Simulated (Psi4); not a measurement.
**CH2N (SMILES C=[N]) at USCAN/def2-TZVP (sweep point 7)**

Aim: the vertical doublet–quartet gap of CH2N at USCAN/def2-TZVP (sweep point 7), from 2 runs. 

Program for the calculation: Psi4 1.11.

4 further runs of the same task are left out: 4 set aside as unsound or not needed.

## (1) The structure to begin with

CH2N: 4 atoms, total charge 0, spin state doublet. SMILES: `C=[N]`. The coordinates come from a GFN2-xTB relaxation.

Bond lengths: C1–N2 1.214 Å, C1–H3 1.097 Å, C1–H4 1.097 Å. Angles: N2–C1–H3 123.9°, N2–C1–H4 123.9°, H3–C1–H4 112.2°.

## (2) A single-point energy at USCAN/def2-TZVP (sweep point 7)

job.inp reads:

```
memory 1600 MB

molecule m {
  0 2
  C      0.00512116     0.00360938    -0.00011338
  N      1.37632533     1.11325656     1.46589835
  H     -1.63468869     0.86704414    -0.92980195
  H      0.25326110    -1.98391007    -0.53598302
  units bohr
  symmetry c1
}

set {
  basis                def2-TZVP
  reference            uks
  puream               true
  scf_type             pk
  dft_radial_points    150
  dft_spherical_points 974
  maxiter              150
}

e_tot, wfn = energy("scan", return_wfn=True)
print_variables()
```

Started as:

```sh
psi4 -i job.inp -o job.out -n 1
```

job.out:

```text
[...]
  Running in c1 symmetry.
[...]
  Nuclear repulsion =   28.021144498132287
[...]
  Multiplicity = 2
[...]
  Nalpha       = 8
  Nbeta        = 7
[...]
    Number of basis functions: 74
[...]
   @UKS iter   1:   -93.80434444460420   -3.51722e-01   7.88058e-03 ADIIS/DIIS
[...]
   @UKS iter  10:   -93.97531415191649   -1.82099e-08   7.25388e-07 DIIS
[...]
   @S^2 Observed:                7.668852084E-01
[...]
    Orbital Energies [Eh]
    ---------------------
    Alpha Occupied:
       1A    -14.190924     2A    -10.081148     3A     -0.897437
       4A     -0.582422     5A     -0.464766     6A     -0.355870
       7A     -0.333538     8A     -0.242503
    Alpha Virtual:
       9A     -0.042501    10A      0.063297    11A      0.125759
      12A      0.128964    13A      0.227188    14A      0.231381
      15A      0.285487    16A      0.352326    17A      0.428252
      18A      0.436674    19A      0.447077    20A      0.508130
      21A      0.520729    22A      0.557235    23A      0.567361
      24A      0.773754    25A      0.782909    26A      0.965532
[...]
  @UKS Final Energy:   -93.97531415191649
   => Energetics <=
    Nuclear Repulsion Energy =             28.0211444981322870
    One-Electron Energy =                -181.5942311989394398
    Two-Electron Energy =                  72.5746093120344256
    DFT Exchange-Correlation Energy =     -12.9768367631437638
    Empirical Dispersion Energy =           0.0000000000000000
    VV10 Nonlocal Energy =                  0.0000000000000000
    Total Energy =                        -93.9753141519164927
[...]
 Multipole Moments:
 ------------------------------------------------------------------------------------
     Multipole            Electronic (a.u.)      Nuclear  (a.u.)        Total (a.u.)
 ------------------------------------------------------------------------------------
 L = 1.  Multiply by 2.5417464519 to convert [e a0] to [Debye]
 Dipole X            :          0.7237066           -1.3217869           -0.5980802
 Dipole Y            :          0.5851576           -1.0686780           -0.4835205
 Dipole Z            :          0.7669658           -1.4028937           -0.6359279
 Magnitude           :                                                    0.9979461
[...]
```

Wall time 38 s (1 thread of AMD EPYC 9R45 (Zen 5), shared host); peak memory 1 GiB.

## (3) The quartet

input.in reads:

```
memory 1.6 GB

molecule geom {
  0 4
  C      0.00512116     0.00360938    -0.00011338
  N      1.37632533     1.11325656     1.46589835
  H     -1.63468869     0.86704414    -0.92980195
  H      0.25326110    -1.98391007    -0.53598302
  units bohr
  symmetry c1
}

set {
  basis                def2-TZVP
  reference            uks
  puream               true
  scf_type             pk
  dft_radial_points    150
  dft_spherical_points 974
  maxiter              150
}

result, w = energy("scan", return_wfn=True)
```

Started as:

```sh
psi4 input.in input.out -n 1
```

input.out:

```text
[...]
  Running in c1 symmetry.
[...]
  Nuclear repulsion =   28.021144498132287
[...]
  Multiplicity = 4
[...]
  Nalpha       = 9
  Nbeta        = 6
[...]
    Number of basis functions: 74
[...]
   @UKS iter   1:   -93.62731337025699   -1.74691e-01   7.43881e-03 ADIIS/DIIS
[...]
   @UKS iter   8:   -93.77826911862583   -2.64732e-08   4.57679e-07 DIIS
[...]
   @S^2 Observed:                3.763268522E+00
[...]
    Orbital Energies [Eh]
    ---------------------
    Alpha Occupied:
       1A    -14.202999     2A    -10.082453     3A     -0.953277
       4A     -0.595830     5A     -0.476032     6A     -0.421361
       7A     -0.377589     8A     -0.257241     9A     -0.127343
    Alpha Virtual:
      10A      0.058407    11A      0.113078    12A      0.124043
      13A      0.192828    14A      0.205620    15A      0.272162
      16A      0.333713    17A      0.399383    18A      0.416942
      19A      0.421402    20A      0.491787    21A      0.501309
      22A      0.528995    23A      0.546941    24A      0.750274
      25A      0.752595    26A      0.958892    27A      1.047200
[...]
  @UKS Final Energy:   -93.77826911862583
   => Energetics <=
    Nuclear Repulsion Energy =             28.0211444981322870
    One-Electron Energy =                -181.2187906922817717
    Two-Electron Energy =                  72.4846729639075704
    DFT Exchange-Correlation Energy =     -13.0652958883839112
    Empirical Dispersion Energy =           0.0000000000000000
    VV10 Nonlocal Energy =                  0.0000000000000000
    Total Energy =                        -93.7782691186258290
[...]
 Multipole Moments:
 ------------------------------------------------------------------------------------
     Multipole            Electronic (a.u.)      Nuclear  (a.u.)        Total (a.u.)
 ------------------------------------------------------------------------------------
 L = 1.  Multiply by 2.5417464519 to convert [e a0] to [Debye]
 Dipole X            :          0.8757635           -1.3217869           -0.4460234
 Dipole Y            :          0.7080317           -1.0686780           -0.3606463
 Dipole Z            :          0.9283556           -1.4028937           -0.4745381
 Magnitude           :                                                    0.7444387
[...]
```

Wall time 32 s (1 thread of AMD EPYC 9R45 (Zen 5), shared host); peak memory 1 GiB.

## (4) Outcome

Level: USCAN/def2-TZVP (sweep point 7).

```
                                        quantity         value
                           doublet: total energy  -93.97531 Eh
                          doublet: dipole moment        2.54 D
     doublet: HOMO energy (highest over α and β)      -6.60 eV
      doublet: LUMO energy (lowest over α and β)      -3.13 eV
                                   doublet: ⟨S²⟩         0.767
                           quartet: total energy  -93.77827 Eh
                          quartet: dipole moment        1.89 D
     quartet: HOMO energy (highest over α and β)      -3.47 eV
                                   quartet: ⟨S²⟩         3.763
vertical energy of the quartet above the doublet      5.362 eV
```

At this shape the quartet lies 5.36 eV (124 kcal/mol) above the doublet.
